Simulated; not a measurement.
# C4H5N ((Z)-2-Butenenitrile) at wB97X/6-31G(d) (spherical functions)

What is the vertical singlet–triplet gap of C4H5N ((Z)-2-Butenenitrile) at wB97X/6-31G* (spherical functions)? 

The results are computed with an electronic-structure code.

39 further runs of the same task are left out: 39 set aside as unsound or not needed. Runs told in other sessions of the task aren't counted.

### 1 Starting point

The species is C4H5N (10 atoms), meant as a singlet with charge 0. As SMILES, `C/C=C\C#N`. The shape is that of a PBE0-D4/def2-TZVP optimisation.

Bond lengths: C1–C2 1.482 Å, C2–C3 1.335 Å, C3–C4 1.422 Å, C4–N5 1.153 Å, C1–H6 1.090 Å, C1–H7 1.094 Å, C1–H8 1.094 Å, C2–H9 1.087 Å, C3–H10 1.084 Å. Some angles: C1–C2–C3 125.9°, C2–C3–C4 122.8°, C3–C4–N5 179.4°, C1–C2–H9 117.0°, C3–C2–H9 117.1°, C2–C1–H6 112.1°, C2–C1–H7 110.3°, C2–C1–H8 110.3°, C2–C3–H10 121.1°, C4–C3–H10 116.1°.

### 2 A single-point energy at wB97X/6-31G(d) (spherical functions)

The input, input.yaml:

```yaml
crystal:
  periodic: [false, false, false]
  atoms:
    - {symbol: C, position_ang: [-0.874350, -0.903410, 0.329390]}
    - {symbol: C, position_ang: [0.499540, -0.370780, 0.490720]}
    - {symbol: C, position_ang: [1.000340, 0.703190, -0.123930]}
    - {symbol: C, position_ang: [0.245920, 1.488860, -1.037750]}
    - {symbol: "N", position_ang: [-0.355550, 2.133460, -1.780250]}
    - {symbol: H, position_ang: [-1.464900, -0.309790, -0.368830]}
    - {symbol: H, position_ang: [-0.841030, -1.937140, -0.028320]}
    - {symbol: H, position_ang: [-1.388710, -0.925420, 1.295110]}
    - {symbol: H, position_ang: [1.158350, -0.903380, 1.171210]}
    - {symbol: H, position_ang: [2.020400, 1.024390, 0.052650]}
basis:
  gaussian: {orbitals: 6-31G_st_-spherical.json}
accuracy: high
output: {orbitals: {seedname: orbitals}}
hamiltonian: {xc: {name: wB97X}}
```

The basis set 6-31G* is read from a file made from the Basis Set Exchange's data (not shown).

Command:

```sh
dft run input.yaml --threads 1 --pin off --max-ram 3480MiB --events-out events.jsonl --progress --plain --runs-dir runs
```

The program printed:

```text
Warning: RAYON_NUM_THREADS=1 ignored (pool sized by the plan → 1); use --threads N
Functional definition: wB97X
  name "wB97X"
  parameter omega = 0.3/bohr
  parameter cx = 0.157706
  parameter cx1 = 0.726479
  parameter cx2 = 1.04760
  parameter cx3 = -5.70635
  parameter cx4 = 13.2794
  parameter css1 = -4.33879
  parameter css2 = 18.2308
  parameter css3 = -31.7430
  parameter css4 = 17.2901
  parameter cos1 = 2.37031
  parameter cos2 = -11.3995
  parameter cos3 = 6.58405
  parameter cos4 = -3.78132
  exchange = spin_sum(e_x_unif_sr(omega)*poly(b97_u_x, 1 - cx, cx1, cx2, cx3, cx4)) + cx*exact_x_sr(omega)
      + exact_x_lr(omega)
  correlation = spin_sum(e_c_pw_same_spin*poly(b97_u_same, 1, css1, css2, css3, css4))
      + integral(e_c_pw_opposite_spin*poly(b97_u_opposite, 1, cos1, cos2, cos3, cos4))
1922 factors; integrals over basis functions are off by at most 3.0e-9 eV
338 factors; integrals over basis functions are off by at most 2.3e-9 eV
mean field evaluation 1: about -5712.8882 eV, gradient 4.0e1 eV
mean field evaluation 2: about -5712.1507 eV, gradient 4.7e1 eV
mean field evaluation 4: about -5716.5452 eV, gradient 1.7e0 eV
mean field evaluation 8: about -5716.7534 eV, gradient 1.3e-1 eV
mean field evaluation 16: about -5716.7535 eV, gradient 1.5e-4 eV
mean field -5716.75350118 eV, -210.0868162136 hartree, gradient 3.0e-8 eV, S^2 0.000000; 0 other end points of the search recorded, 0 dependent functions left out
reference -5716.75349911 eV, -210.0868161374 hartree; 18, 18 occupied and 62, 62 virtual orbitals, 1922 factors
Total energy: -5716.75349911 eV, -210.0868161374 hartree
```

Wall time 24 s (1 thread of Arm Neoverse V1, shared host); peak memory 0.45 GiB.

### 3 The triplet, same level

The input, run.yaml:

```yaml
crystal:
  periodic: [false, false, false]
  atoms:
    - symbol: C
      position_ang: [-0.874350, -0.903410, 0.329390]
    - symbol: C
      position_ang: [0.499540, -0.370780, 0.490720]
    - symbol: C
      position_ang: [1.000340, 0.703190, -0.123930]
    - symbol: C
      position_ang: [0.245920, 1.488860, -1.037750]
    - symbol: N
      position_ang: [-0.355550, 2.133460, -1.780250]
    - symbol: H
      position_ang: [-1.464900, -0.309790, -0.368830]
    - symbol: H
      position_ang: [-0.841030, -1.937140, -0.028320]
    - symbol: H
      position_ang: [-1.388710, -0.925420, 1.295110]
    - symbol: H
      position_ang: [1.158350, -0.903380, 1.171210]
    - symbol: H
      position_ang: [2.020400, 1.024390, 0.052650]
basis:
  gaussian:
    orbitals: 6-31G_st_-spherical.json
hamiltonian:
  xc: {name: wB97X}
output: {orbitals: {seedname: orbitals}}
accuracy: high
magnetization:
  spin_polarized: true
  initial_magnetization: 2
```

The basis set 6-31G* is read from a file made from the Basis Set Exchange's data (not shown).

Command:

```sh
dft run run.yaml --threads 1 --pin off --max-ram 3480MiB --events-out events.jsonl --progress --plain --runs-dir runs
```

The program printed:

```text
Warning: RAYON_NUM_THREADS=1 ignored (pool sized by the plan → 1); use --threads N
[... 17 set-up lines as earlier in the session ...]
      + exact_x_lr(omega)
[... 1 set-up line as earlier in the session ...]
      + integral(e_c_pw_opposite_spin*poly(b97_u_opposite, 1, cos1, cos2, cos3, cos4))
1922 factors; integrals over basis functions are off by at most 3.0e-9 eV
338 factors; integrals over basis functions are off by at most 2.3e-9 eV
mean field evaluation 1: about -5708.6415 eV, gradient 2.8e1 eV
mean field evaluation 2: about -5708.0974 eV, gradient 3.2e1 eV
mean field evaluation 4: about -5712.6098 eV, gradient 1.8e0 eV
mean field evaluation 8: about -5712.8628 eV, gradient 3.0e-1 eV
mean field evaluation 16: about -5712.8666 eV, gradient 3.7e-3 eV
mean field evaluation 32: about -5712.8666 eV, gradient 6.0e-7 eV
mean field -5712.86663093 eV, -209.9439763667 hartree, gradient 7.6e-8 eV, S^2 2.024568; 0 other end points of the search recorded, 0 dependent functions left out
reference -5712.86662893 eV, -209.9439762930 hartree; 19, 17 occupied and 61, 63 virtual orbitals, 1922 factors
Total energy: -5712.86662893 eV, -209.9439762930 hartree
```

Run time: 56 s. Hardware: 1 thread of Arm Neoverse V1, shared host; peak memory 0.76 GiB.

### 4 Summary of results

At wB97X/6-31G* (spherical functions):

| quantity | value |
| --- | --- |
| singlet: total energy | -210.08682 Eh |
| singlet: HOMO energy | -10.01 eV |
| singlet: LUMO energy | 1.22 eV |
| singlet: HOMO–LUMO gap | 11.23 eV |
| triplet: total energy | -209.94398 Eh |
| triplet: HOMO energy (highest over α and β) | -6.18 eV |
| triplet: LUMO energy (lowest over α and β) | -2.59 eV |
| triplet: ⟨S²⟩ | 2.025 |
| vertical energy of the triplet above the singlet | 3.887 eV |

**Reading.** At this shape the triplet lies 3.89 eV (375 kJ/mol) above the singlet.
